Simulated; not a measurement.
Reactions of C₂H₅NO₂ (`N=C(O)CO`).

Program: an electronic-structure code. Geometries: PBE0-D4/def2-TZVP. ΔE: electronic, gas phase. CBS: MP2 limit from def2 TZ/QZ plus the TZ coupled-cluster correction, frozen cores. This one scheme is used for every species. DFT in def2-TZVPP. Triplets are unrestricted, without spin–orbit coupling. One conformer a species, not always the lowest.

```
                                  reaction  ωB97M-V (kcal/mol)  PBE0-D4 (kcal/mol)
      `N=C(O)CO` + H₂S → `N=C(O)S` + CH₃OH                 5.9                 4.6
                 `N=C(O)CO` → `N/C(O)=C\O`                11.7                10.4
                   `N=C(O)CO` → `COC(=N)O`                -0.9                -1.3
`N=C(O)CO` → `[CH2]` (triplet) + `N=C(O)O`                94.4                92.4
                   `N=C(O)CO` → `NC(=O)CO`               -14.2               -15.1
```

(1) Give the CCSD(T)/CBS values in the same order. (Best estimate.)

Largest T1 diagnostic: 0.014, for `N=C(O)S`.

Results:

(1) The program gave: 5.6, 11.5, 0.3, 94.7, -13.2 kcal/mol.

Wall times of runs on species here (3 to 10 atoms): PBE0-D4/def2-TZVPP single point (9 runs), 0.25 to 3.1 s each; PBE0-D4/def2-TZVP vibrational analysis (7 runs), 1.9 s to 2.4 min each. They ran on 2 to 4 threads of various AMD EPYC and Arm Neoverse processors (where recorded). Some hosts were shared, and the program was a development build.
